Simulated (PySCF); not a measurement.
Gas-phase reaction: 3 BHCl2 + 2 C3H6 (propylene) = 3 BH2 + 3 H + 3 t-C2H2Cl2

Energies from PySCF, thermal terms from the rigid-rotor harmonic-oscillator model, ideal gas at 1 bar. † marks an energy on the PBE0/def2-TZVP geometry and frequencies. Open shells (unrestricted): BH2 (multiplicity 2), H (multiplicity 2); the rest are closed-shell singlets.

BLYP/def2-TZVP† gives ΔH°(298 K) = 2259 kJ.

**Question.** What do PBE/def2-TZVP†, HF/def2-TZVP†, PBE0/def2-SVP† give?

**Answer.** PBE/def2-TZVP†: 2277 kJ; HF/def2-TZVP†: 2028 kJ; PBE0/def2-SVP†: 2379 kJ. For scale, ΔH°(298 K) is 2259 kJ at this level, 2357 kJ at ωB97M-V/def2-TZVP†, and runs from 2028 to 2464 kJ over the 20 levels computed.
